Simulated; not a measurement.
in.yaml

```yaml
crystal:
  periodic: [false, false, false]
  atoms:
    - {symbol: B, position_ang: [0.000000, 0.000000, 0.000000]}
    - {symbol: S, position_ang: [0.000000, 0.000000, 1.607700]}
basis:
  gaussian: {orbitals: 6-31G}
total_charge: 1
magnetization: {spin_polarized: true, initial_magnetization: 2}
hamiltonian: {xc: {name: PBE0}}
correlation: {method: ccsdt_q_b, electrons: all, diis_vectors: 12}
scf: {lower_state_search: off}
```

```sh
$ dft run in.yaml --threads 1 --pin off --events-out ev --progress --plain --max-ram 2393MiB
```

(1) Roughly how long does this take on 1 thread of Arm Neoverse V1, shared host, and how much host memory?

```
these checks for a lower state are left out or cut short: stability, starts, cluster_reference, orbital_swaps, neighbouring_geometries, increment
444 factors; integrals over basis functions are off by at most 5.2e-8 eV
mean field evaluation 1: about -11490.3528 eV, gradient 1.4e1 eV
mean field evaluation 2: about -11490.4033 eV, gradient 1.4e1 eV
mean field evaluation 4: about -11491.8669 eV, gradient 1.3e0 eV
mean field evaluation 8: about -11491.8866 eV, gradient 3.0e-2 eV
mean field evaluation 16: about -11491.8866 eV, gradient 1.9e-6 eV
mean field -11491.88660118 eV, -422.3190431129 hartree, gradient 1.9e-6 eV, S^2 2.005116; 0 other end points of the search recorded, 0 dependent functions left out
reference -11475.58915276 eV, -421.7201229302 hartree; 11, 9 occupied and 11, 13 virtual orbitals, 444 factors
second order -2.13059216 eV of doubles, -0.17048823 eV of singles
cycle   1  -2.29636389 eV  change   -4.4e-3 eV  update   9.6e-2
cycle   2  -2.50541561 eV  change   -2.1e-1 eV  update   4.7e-2
cycle   3  -2.63100580 eV  change   -1.3e-1 eV  update   2.2e-2
cycle   4  -2.65316688 eV  change   -2.2e-2 eV  update   1.1e-2
cycle   5  -2.65753024 eV  change   -4.4e-3 eV  update   7.0e-3
cycle   6  -2.66120086 eV  change   -3.7e-3 eV  update   3.0e-3
cycle   7  -2.66379102 eV  change   -2.6e-3 eV  update   1.4e-3
cycle   8  -2.66387094 eV  change   -8.0e-5 eV  update   5.8e-4
cycle   9  -2.66401756 eV  change   -1.5e-4 eV  update   3.1e-4
cycle  10  -2.66395342 eV  change    6.4e-5 eV  update   1.4e-4
cycle  11  -2.66393321 eV  change    2.0e-5 eV  update   6.0e-5
cycle  12  -2.66394816 eV  change   -1.5e-5 eV  update   2.8e-5
cycle  13  -2.66394398 eV  change    4.2e-6 eV  update   1.6e-5
cycle  14  -2.66393940 eV  change    4.6e-6 eV  update   9.2e-6
cycle  15  -2.66394413 eV  change   -4.7e-6 eV  update   4.6e-6
cycle  16  -2.66394427 eV  change   -1.4e-7 eV  update   2.0e-6
perturbative correction 0.00144527 eV, 0.0000531125 hartree
Total energy: -11478.25165177 eV, -421.8179679640 hartree
Checks for a lower state left out: stability, starts, cluster_reference, orbital_swaps, neighbouring_geometries, increment
```

Answers

(1) 14 s wall and 0.42 GiB.
